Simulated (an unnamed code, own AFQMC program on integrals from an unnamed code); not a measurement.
Atomization energy of C2H8AlCl2N, singlet, worked out

```yaml
atoms:
  - { symbol: C, position_ang: [-1.3384, 0.0664, -1.2544] }
  - { symbol: N, position_ang: [-0.1232, 0.8129, -0.8990] }
  - { symbol: Al, position_ang: [0.5992, 0.5247, 0.9811] }
  - { symbol: C, position_ang: [1.0013, -1.3743, 1.1636] }
  - { symbol: Cl, position_ang: [2.2501, 1.8877, 0.8254] }
  - { symbol: Cl, position_ang: [-1.0825, 1.3082, 2.0652] }
  - { symbol: H, position_ang: [-2.1168, 0.3003, -0.5161] }
  - { symbol: H, position_ang: [-1.6997, 0.3162, -2.2628] }
  - { symbol: H, position_ang: [-1.1278, -1.0101, -1.2036] }
  - { symbol: H, position_ang: [-0.2911, 1.8205, -0.9623] }
  - { symbol: H, position_ang: [0.6328, 0.6241, -1.5617] }
  - { symbol: H, position_ang: [0.0995, -2.0076, 1.1225] }
  - { symbol: H, position_ang: [1.4790, -1.5672, 2.1388] }
  - { symbol: H, position_ang: [1.7048, -1.7312, 0.3922] }
```

Basis def2-SVP. Only valence electrons are correlated. The unnamed code and our own AFQMC program on the same integrals; the CISD trial comes from CCSD amplitudes, and released means the phaseless constraint is let go. Error bars are statistical, one sigma.

Total energies in eV. CBS is CCSD(T) at the limit of def2-TZVPP/QZVPP (MP2 extrapolated, CCSD(T) minus MP2 added); the highest rung of each member is named.

Cautions: C₂H₈AlCl₂N (singlet): the released value is read at 0.63 1/Eh with a noise of 18 meV, more than in the cases checked, later times being too noisy (meV from the phaseless value at times in 1/Eh: 2 ± 18 at 0.21, -12 ± 23 at 0.42, 5 ± 18 at 0.63, -11 ± 23 at 0.90).

```csv
member,count,CCSD(T)/def2-SVP,highest rung in def2-SVP,which,CCSD(T)/CBS
C (triplet),+2,-1026.2885,-1026.2976,FCI,-1028.3711
N (quartet),+1,-1480.8904,-1480.8953,FCI,-1483.9068
Al (doublet),+1,-6580.6238,-6580.6306,FCI,-6583.4737
Cl (doublet),+2,-12502.1624,-12502.1710,FCI,-12509.3370
H (doublet),+8,-13.5861,-13.5861,FCI,-13.6059
"C₂H₈AlCl₂N, singlet",-1,-35276.7501,-35276.8138 ± 0.0176,released AFQMC,-35304.0551
```

Question: Work out the best estimate of the atomization energy: the CCSD(T)/CBS difference plus the step from CCSD(T) to the highest rung.

Answer: Sums with the counts: CCSD(T)/CBS 52.4112 eV, highest rung 49.6619 eV, CCSD(T)/def2-SVP 49.6453 eV. The step is 49.6619 − 49.6453 = 0.0166 eV, so the best estimate is 52.4112 + (0.0166) = 52.4278 eV = 5058.5 kJ/mol, with sampling noise 0.018 eV. The step is under twice that noise, so its sign is open. The basis set is worth 2.766 eV of it. Zero-point, core-correlation and spin–orbit terms aren't in it. Past Ne the Hartree–Fock part of each CBS total tends to overshoot, since the cores don't follow the formula; that largely cancels in the difference.

Best estimates are given only where the step beyond CCSD(T) is under 0.3 eV and no member's determinant is very poor (T1 over 0.05, or 0.07 for open shells, ⟨S²⟩ too high by 0.3, two states mixed), so the hardest cases are missing from such tables.

Each member of a difference takes its own highest rung, so a best estimate needn't equal the limit plus the step of one row. Released energies are given only where the last usable release times agree within the noise; a slower fall can still hide under it.

Run times (inputs of 14 atoms), on AMD EPYC 7R13 (Zen 3): CCSD(T)/def2-SVP in the unnamed code, 6.5 s on one NVIDIA H100 GPU, with one thread; PBE/def2-SVP in the unnamed code, 8 s on one thread. The hosts and some GPUs were shared with other jobs. The unnamed code was a development build.
